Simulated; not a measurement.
System: chalcopyrite AgAlSe2. Method: RPBE (plane waves, PAW).

Run with plane-wave cutoff 520 eV, 8×8×8 k mesh, Fermi–Dirac smearing 0.01 eV, no spin polarisation, scalar-relativistic PAW data made under PBE.

Shape and atoms are relaxed at each volume.

Pressure at four volumes; x = ln(V/26.279 Å³). One pressure is withheld.

```json
[
 {"V (Å³/atom)": "25.228", "x": "-0.0408", "P (GPa)": "2.05"},
 {"V (Å³/atom)": "26.279", "x": "0.0000", "P (GPa)": "0.00"},
 {"V (Å³/atom)": "26.805", "x": "0.0198", "P (GPa)": "-0.85"},
 {"V (Å³/atom)": "27.331", "x": "0.0393", "P (GPa)": "?"}
]
```

Q: Pass a parabola P(x) through the three rows shown, estimate the bulk modulus and its pressure derivative near zero pressure, and predict the withheld pressure.

A: Slopes between the rows: (0.00 − (2.05))/(0.0000 − (-0.0408)) = -50.25 and (-0.85 − (0.00))/(0.0198 − (0.0000)) = -42.93 GPa. Their difference over the span 0.0606 is c = 7.32/0.0606 = 120.8 GPa, so P(x) = 2.05 + (-50.25)(x − (-0.0408)) + 120.8 (x − (-0.0408))(x − (0.0000)). At the middle row B = −dP/dx = −[-50.25 + 120.8 × 0.0408] = 45.3 GPa, and B′ = dB/dP = 2c/B = 5.3. At x = 0.0393 the parabola gives -1.59 GPa; the run gives -1.60 GPa. The Birch–Murnaghan fit to the energies at all volumes has B0 = 45.3 GPa and B′ = 4.9.

Note: the cell is over a tenth larger than the published one: the level's own overestimate first of all, though another phase or state, or a fault of the published cell, is possible; the bulk modulus comes from volumes at which shape and atoms were relaxed.
